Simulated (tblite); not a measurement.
C3H9O2P.
Atom-mapped SMILES: `[CH3:1][CH2:2][P@H:3](=[O:4])[CH2:5][OH:6]` (hydrogens: H7, H8, H9 on C1; H10, H11 on C2; H12 on P3; H13, H14 on C5; H15 on O6)

Computed with GFN2-xTB (tblite), gas phase: L-BFGS steps from a force-field or distance-geometry start until the largest atomic force falls under 0.01 eV/Å.

At the end of the run (lengths in Å): P3=O4 1.468, P3–H12 1.398, P3–C5 1.852, C2–P3 1.828, C5–O6 1.399, O6–H15 0.969, C1–C2 1.519, C2–P3–O4 113.8°, C2–P3–C5 107.6°, O4–P3–C5 110.2°, P3–C5–O6 106.2°, C1–C2–P3–O4 -168°, C2–P3–C5–O6 72°, H15–O6–C5–P3 49°, H13–C5–O6–H15 -70°.

Problem. These geometries were met on the way; a selection of coordinates is given. Order them by energy above the end point, lowest first.
A. P3=O4 1.467, P3–H12 1.392, P3–C5 1.847, C2–P3 1.824, C5–O6 1.400, O6–H15 0.971, C1–C2 1.521, C2–P3–O4 113.3°, C2–P3–C5 104.7°, O4–P3–C5 110.3°, P3–C5–O6 103.6°, C1–C2–P3–O4 -170°, C2–P3–C5–O6 72°, H15–O6–C5–P3 44°, H13–C5–O6–H15 -76°
B. P3=O4 1.474, P3–H12 1.407, P3–C5 1.846, C2–P3 1.822, C5–O6 1.397, O6–H15 0.972, C1–C2 1.511, C2–P3–O4 113.0°, C2–P3–C5 104.7°, O4–P3–C5 109.0°, P3–C5–O6 103.7°, C1–C2–P3–O4 -171°, C2–P3–C5–O6 72°, H15–O6–C5–P3 43°, H13–C5–O6–H15 -77°
C. P3=O4 1.474, P3–H12 1.424, P3–C5 1.844, C2–P3 1.821, C5–O6 1.397, O6–H15 0.973, C1–C2 1.512, C2–P3–O4 111.3°, C2–P3–C5 103.5°, O4–P3–C5 108.2°, P3–C5–O6 104.8°, C1–C2–P3–O4 -173°, C2–P3–C5–O6 73°, H15–O6–C5–P3 41°, H13–C5–O6–H15 -78°
D. P3=O4 1.436, P3–H12 1.438, P3–C5 1.847, C2–P3 1.828, C5–O6 1.404, O6–H15 0.974, C1–C2 1.516, C2–P3–O4 110.5°, C2–P3–C5 102.1°, O4–P3–C5 108.3°, P3–C5–O6 105.2°, C1–C2–P3–O4 -173°, C2–P3–C5–O6 74°, H15–O6–C5–P3 39°, H13–C5–O6–H15 -78°
E. P3=O4 1.531, P3–H12 1.410, P3–C5 1.824, C2–P3 1.803, C5–O6 1.420, O6–H15 0.988, C1–C2 1.530, C2–P3–O4 107.9°, C2–P3–C5 103.0°, O4–P3–C5 106.6°, P3–C5–O6 107.1°, C1–C2–P3–O4 -174°, C2–P3–C5–O6 71°, H15–O6–C5–P3 39°, H13–C5–O6–H15 -79°

Solution. A (0.019 eV), B (0.034 eV), C (0.067 eV), D (0.148 eV), E (0.282 eV).

```
step  E above end (eV)  rms distance from the end, all atoms (Å)  largest force (eV/Å)  rms shift of all bonds from the end (Å)
   8             0.019                                     0.069                 0.131                                    0.003
   4             0.034                                     0.077                 0.445                                    0.005
   3             0.067                                     0.083                 0.518                                    0.009
   1             0.148                                     0.088                 2.346                                    0.014
   0             0.282                                     0.092                 3.839                                    0.022
```

Rows stand in the order of the answer.

The GFN2-xTB geometry optimisation behind this (15 atoms in its input) took 0.15 s on one thread of Intel Xeon 6975P-C, with a peak memory of 0.18 GiB. The host was shared, so the time is rough.
